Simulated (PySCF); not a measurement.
Input for PySCF: R-BP86/6-31G* on Cl2, a point of a bond scan (R = 1.611 Å).

```python
from pyscf import gto, scf, dft, mp
from pyscf.data.elements import chemcore

mol = gto.M(
    atom='''
    Cl   -0.00000000   -0.00000000   -1.00673096
    Cl    0.00000000    0.00000000    0.60403858
    ''',
    basis='6-31g*',
    cart=True,
    charge=0, spin=0, verbose=3, max_memory=1800)
mf = dft.RKS(mol, xc='b88,p86')
mf.conv_tol = 1e-8
mf.max_cycle = 100
mf.kernel()
if not mf.converged:
    mf = mf.newton().run(mf.mo_coeff, mf.mo_occ)
```

Program output:

```
converged SCF energy = -920.279665268507
```

The run converged.

Cost: roughly 0.6 core-seconds.
